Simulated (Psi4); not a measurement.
# SiHCl (SMILES [SiH]Cl): CCSD(T)/cc-pVTZ

What is the energy change on altering one bond length of SiHCl at CCSD(T)/cc-pVTZ? 

Program for the calculation: Psi4 1.11.

5 further runs of the same task are left out: 3 that didn't finish, 2 set aside as unsound or not needed.

## (1) Starting point

SiHCl: 3 atoms, total charge 0, spin state singlet. As SMILES, `[SiH]Cl`. Geometry: relaxed at PBE0-D4/def2-TZVP.

Bond lengths: Si1–Cl2 2.077 Å, Si1–H3 1.529 Å. Angles: Cl2–Si1–H3 94.7°.

## (2) The energy at CCSD(T)/cc-pVTZ

Input file clhsi.xyz:

```xyz
3
ClHSi
Si    -0.548300     0.570970    -0.233910
Cl     1.275420     0.352820     0.736230
H     -0.727130    -0.923790    -0.502320
```

Input file run.py:

```python
import numpy as np
from ase.calculators.psi4 import Psi4
from ase.io import read

a = read('clhsi.xyz')
calc = Psi4(atoms=a, method='ccsd(t)', basis='cc-pVTZ', memory='2200MB', num_threads=1, charge=0, multiplicity=1, label='clhsi')
calc.psi4.set_options({'puream': True, 'e_convergence': 1e-09, 'd_convergence': 1e-08, 'scf_type': 'pk', 'num_frozen_docc': 10})
a.calc = calc

print(f'energy: {a.get_potential_energy():.6f} eV')
```

Launch:

```sh
$ python run.py
```

clhsi.dat (excerpt; [...] marks lines left out):

```text
[...]
  Running in c1 symmetry.
[...]
  Nuclear repulsion =   68.835515998020284
[...]
  Multiplicity = 1
[...]
  Nalpha       = 16
  Nbeta        = 16
[...]
    Number of basis functions: 82
[...]
   @RHF iter   1:  -749.02609986042103   -5.00500e-01   2.00139e-03 DIIS/ADIIS
[...]
   @RHF iter  10:  -749.04104233328087   -3.76303e-11   9.81629e-09 DIIS
[...]
    Orbital Energies [Eh]
    ---------------------
    Doubly Occupied:
       1A   -104.831727     2A    -68.841709     3A    -10.558397
       4A     -8.024655     5A     -8.023891     6A     -8.023458
       7A     -6.183786     8A     -4.285576     9A     -4.285163
      10A     -4.283762    11A     -1.097498    12A     -0.672882
      13A     -0.520512    14A     -0.479794    15A     -0.472788
      16A     -0.348676
[...]
  @RHF Final Energy:  -749.04104233328087
   => Energetics <=
    Nuclear Repulsion Energy =             68.8355159980202842
    One-Electron Energy =               -1173.8845706761217116
    Two-Electron Energy =                 356.0080123448204290
    Total Energy =                       -749.0410423332809842
[...]
 Multipole Moments:
 ------------------------------------------------------------------------------------
     Multipole            Electronic (a.u.)      Nuclear  (a.u.)        Total (a.u.)
 ------------------------------------------------------------------------------------
 L = 1.  Multiply by 2.5417464519 to convert [e a0] to [Debye]
 Dipole X            :          1.4568743           -1.8807319           -0.4238576
 Dipole Y            :          1.1150323           -1.1953285           -0.0802962
 Dipole Z            :          0.9223476           -1.1627930           -0.2404455
 Magnitude           :                                                    0.4938793
[...]
      * MP2 total energy                      = -749.329593849879529
[...]
      * CCSD total energy                     = -749.363213602237352
[...]
      * CCSD(T) total energy                  = -749.376529585111030
```

On the terminal:

```text
energy: -20391.574024 eV
```

Wall time 1.8 min (1 thread of Intel Xeon at 2.50GHz (Skylake/Cascade Lake), shared host); peak memory 0.52 GiB.

## (3) The distorted shape

Input file input.inp:

```
memory 2200 MB

molecule {
  0 1
  Si
  Cl 1 R2
  H 1 R3 2 A3

  R2 = 2.700299
  R3 = 1.52916
  A3 = 94.70332
  symmetry c1
  no_reorient
  no_com
}

set basis cc-pVTZ
set puream true
set e_convergence 1e-09
set d_convergence 1e-08
set scf_type pk
set num_frozen_docc 10

result = energy("ccsd(t)")
print_variables()
```

Launch:

```sh
$ psi4 -n 1 input.inp input.out
```

input.out (excerpt; [...] marks lines left out):

```text
[...]
  Running in c1 symmetry.
[...]
  Nuclear repulsion =   54.287718525836141
[...]
  Multiplicity = 1
[...]
  Nalpha       = 16
  Nbeta        = 16
[...]
    Number of basis functions: 82
[...]
   @RHF iter   1:  -748.94498074127159   -8.36210e-01   3.11509e-03 DIIS/ADIIS
[...]
   @RHF iter  12:  -748.99098051566000   -2.50111e-12   4.01018e-09 DIIS
[...]
    Orbital Energies [Eh]
    ---------------------
    Doubly Occupied:
       1A   -104.775047     2A    -68.908585     3A    -10.497784
       4A     -7.963920     5A     -7.963221     6A     -7.963056
       7A     -6.246335     8A     -4.346927     9A     -4.345774
      10A     -4.345152    11A     -0.997955    12A     -0.688001
      13A     -0.457802    14A     -0.407617    15A     -0.404921
      16A     -0.383233
[...]
  @RHF Final Energy:  -748.99098051566000
   => Energetics <=
    Nuclear Repulsion Energy =             54.2877185258361408
    One-Electron Energy =               -1145.1667400129622365
    Two-Electron Energy =                 341.8880409714660118
    Total Energy =                       -748.9909805156599987
[...]
 Multipole Moments:
 ------------------------------------------------------------------------------------
     Multipole            Electronic (a.u.)      Nuclear  (a.u.)        Total (a.u.)
 ------------------------------------------------------------------------------------
 L = 1.  Multiply by 2.5417464519 to convert [e a0] to [Debye]
 Dipole X            :          1.2471548           -1.4276608           -0.1805060
 Dipole Y            :         -0.4565322            2.6541270            2.1975948
 Dipole Z            :          0.0000000            0.0000000            0.0000000
 Magnitude           :                                                    2.2049955
[...]
      * MP2 total energy                      = -749.276808840651029
[...]
      * CCSD total energy                     = -749.312253108249365
[...]
      * CCSD(T) total energy                  = -749.326427591902302
[...]
```

It took 1.8 min on 1 thread of Intel Xeon at 2.50GHz (Skylake/Cascade Lake), shared host; peak memory 0.5 GiB.

## (4) Outcome

At CCSD(T)/cc-pVTZ, 10 core orbitals frozen:

| quantity | value |
| --- | --- |
| first shape: total energy | -749.37653 Eh |
| first shape: HOMO energy (Hartree–Fock orbitals) | -9.49 eV |
| first shape: LUMO energy (Hartree–Fock orbitals) | 0.26 eV |
| first shape: HOMO–LUMO gap (Hartree–Fock orbitals) | 9.75 eV |
| first shape: correlation energy (10 core orbitals frozen) | -335.5 mEh |
| first shape: (T) correction | -13.32 mEh |
| first shape: T1 diagnostic | 0.013 |
| distorted shape: total energy | -749.32643 Eh |
| distorted shape: HOMO energy (Hartree–Fock orbitals) | -10.43 eV |
| distorted shape: LUMO energy (Hartree–Fock orbitals) | -0.92 eV |
| distorted shape: HOMO–LUMO gap (Hartree–Fock orbitals) | 9.51 eV |
| distorted shape: correlation energy (10 core orbitals frozen) | -335.4 mEh |
| distorted shape: (T) correction | -14.17 mEh |
| distorted shape: T1 diagnostic | 0.020 |
| energy change with the Si1–Cl2 bond stretched from 2.077 to 2.700 Å | 1.363 eV |

**Reading.** With the Si1–Cl2 bond stretched from 2.077 to 2.700 Å the energy rises by 1.36 eV (132 kJ/mol). The first shape isn't relaxed at this level, so the change isn't measured from a minimum. The triples (first shape) make up 4.0 % of the correlation energy. The triples (distorted shape) make up 4.2 % of the correlation energy.
